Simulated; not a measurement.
Born–Oppenheimer molecular dynamics of C$_{4}$H$_{5}$FO (11 atoms, charge 0, multiplicity 1). It starts from a relaxed structure.

These are results of RKS r2SCAN-D4/6-31G, not measurements.

- ensemble: NVT, Langevin thermostat
- time step: 0.25 fs
- steps asked: 319
- set temperature: 300 K
- friction: 0.01 /fs
- seed: 44008

Frames 1.25 fs apart, positions in Å.

Velocities at 7.5 fs (Å/ps):

```
C -2.24 -7.67 -0.27
O -3.77 -1.88 2.65
C -0.70 -0.43 1.98
F 7.81 1.80 -1.97
C 6.07 1.75 1.87
C -1.58 3.63 -2.56
H -3.82 0.52 -11.18
H -5.45 -4.25 0.80
H -0.81 -9.25 7.94
H 7.79 3.78 2.56
H -0.80 4.75 -6.37
```

```xyz
11
Properties=species:S:1:pos:R:3 time_fs=7.5 energy_less_start_eV=0.171 T=138
C -0.506 -0.635 1.608
O 0.459 0.200 0.932
C 0.454 -0.011 -0.497
F 0.878 -1.393 -0.750
C 0.915 1.008 -1.450
C -0.351 0.686 -1.492
H -0.277 -1.662 1.483
H -1.577 -0.424 1.276
H -0.362 -0.372 2.687
H 1.738 1.563 -1.828
H -1.293 0.862 -1.989
11
Properties=species:S:1:pos:R:3 time_fs=8.75 energy_less_start_eV=0.143 T=163
C -0.510 -0.644 1.608
O 0.455 0.197 0.934
C 0.454 -0.012 -0.493
F 0.888 -1.390 -0.753
C 0.923 1.010 -1.447
C -0.354 0.690 -1.495
H -0.280 -1.672 1.466
H -1.573 -0.432 1.280
H -0.366 -0.382 2.691
H 1.750 1.570 -1.828
H -1.294 0.866 -1.994
11
Properties=species:S:1:pos:R:3 time_fs=10 energy_less_start_eV=0.091 T=193
C -0.516 -0.652 1.609
O 0.452 0.195 0.933
C 0.456 -0.013 -0.488
F 0.898 -1.387 -0.754
C 0.930 1.012 -1.444
C -0.359 0.693 -1.498
H -0.283 -1.696 1.447
H -1.550 -0.441 1.289
H -0.376 -0.391 2.686
H 1.762 1.579 -1.833
H -1.296 0.870 -1.997
11
Properties=species:S:1:pos:R:3 time_fs=11.25 energy_less_start_eV=0.092 T=189
C -0.522 -0.659 1.612
O 0.448 0.193 0.931
C 0.459 -0.013 -0.483
F 0.908 -1.383 -0.755
C 0.937 1.015 -1.441
C -0.364 0.694 -1.501
H -0.286 -1.724 1.428
H -1.525 -0.448 1.300
H -0.386 -0.404 2.672
H 1.772 1.586 -1.836
H -1.303 0.873 -1.996
11
Properties=species:S:1:pos:R:3 time_fs=12.5 energy_less_start_eV=0.133 T=180
C -0.527 -0.666 1.617
O 0.443 0.190 0.928
C 0.464 -0.012 -0.477
F 0.919 -1.380 -0.755
C 0.943 1.016 -1.437
C -0.368 0.695 -1.504
H -0.293 -1.748 1.416
H -1.514 -0.448 1.307
H -0.397 -0.423 2.654
H 1.778 1.592 -1.836
H -1.308 0.874 -1.990
11
Properties=species:S:1:pos:R:3 time_fs=13.75 energy_less_start_eV=0.145 T=158
C -0.530 -0.675 1.622
O 0.438 0.188 0.924
C 0.470 -0.011 -0.472
F 0.929 -1.375 -0.753
C 0.948 1.018 -1.433
C -0.369 0.697 -1.507
H -0.302 -1.758 1.409
H -1.524 -0.445 1.311
H -0.404 -0.445 2.646
H 1.783 1.591 -1.831
H -1.313 0.870 -1.987
11
Properties=species:S:1:pos:R:3 time_fs=15 energy_less_start_eV=0.114 T=195
C -0.531 -0.685 1.627
O 0.433 0.186 0.920
C 0.477 -0.007 -0.468
F 0.938 -1.370 -0.752
C 0.949 1.020 -1.428
C -0.366 0.698 -1.509
H -0.316 -1.755 1.406
H -1.551 -0.444 1.308
H -0.405 -0.467 2.652
H 1.781 1.583 -1.827
H -1.319 0.863 -1.983
11
Properties=species:S:1:pos:R:3 time_fs=16.25 energy_less_start_eV=0.102 T=227
C -0.533 -0.694 1.631
O 0.429 0.183 0.914
C 0.485 -0.002 -0.465
F 0.946 -1.365 -0.751
C 0.949 1.022 -1.422
C -0.360 0.700 -1.509
H -0.329 -1.743 1.407
H -1.586 -0.442 1.307
H -0.404 -0.489 2.680
H 1.777 1.576 -1.822
H -1.325 0.856 -1.978
11
Properties=species:S:1:pos:R:3 time_fs=17.5 energy_less_start_eV=0.138 T=208
C -0.535 -0.703 1.634
O 0.426 0.180 0.909
C 0.491 0.003 -0.463
F 0.955 -1.359 -0.751
C 0.947 1.023 -1.415
C -0.350 0.701 -1.509
H -0.341 -1.733 1.408
H -1.608 -0.443 1.318
H -0.400 -0.512 2.713
H 1.773 1.573 -1.817
H -1.331 0.850 -1.972
11
Properties=species:S:1:pos:R:3 time_fs=18.75 energy_less_start_eV=0.166 T=194
C -0.540 -0.710 1.637
O 0.423 0.178 0.904
C 0.495 0.005 -0.462
F 0.964 -1.353 -0.750
C 0.943 1.023 -1.408
C -0.340 0.703 -1.507
H -0.351 -1.733 1.402
H -1.609 -0.447 1.334
H -0.394 -0.536 2.736
H 1.774 1.574 -1.809
H -1.329 0.842 -1.964
11
Properties=species:S:1:pos:R:3 time_fs=20 energy_less_start_eV=0.154 T=194
C -0.546 -0.716 1.641
O 0.420 0.176 0.899
C 0.499 0.008 -0.462
F 0.972 -1.346 -0.750
C 0.940 1.023 -1.400
C -0.331 0.704 -1.505
H -0.353 -1.751 1.389
H -1.594 -0.456 1.354
H -0.390 -0.557 2.743
H 1.781 1.576 -1.802
H -1.315 0.829 -1.957
11
Properties=species:S:1:pos:R:3 time_fs=21.25 energy_less_start_eV=0.158 T=199
C -0.553 -0.721 1.645
O 0.416 0.175 0.897
C 0.502 0.009 -0.464
F 0.981 -1.339 -0.748
C 0.940 1.022 -1.393
C -0.324 0.704 -1.502
H -0.349 -1.771 1.376
H -1.569 -0.469 1.376
H -0.387 -0.575 2.732
H 1.786 1.581 -1.794
H -1.292 0.816 -1.952
```

Of the whole run (80 fs, mean temperature of the second half 278 K): A run of 0.08 ps of so small a system gives no equilibrium averages. Limits of this set-up: no polarisation functions.

Time of the run: 24 min on 2 threads of Arm Neoverse N1, on a shared host, peak memory 0.14 GiB.
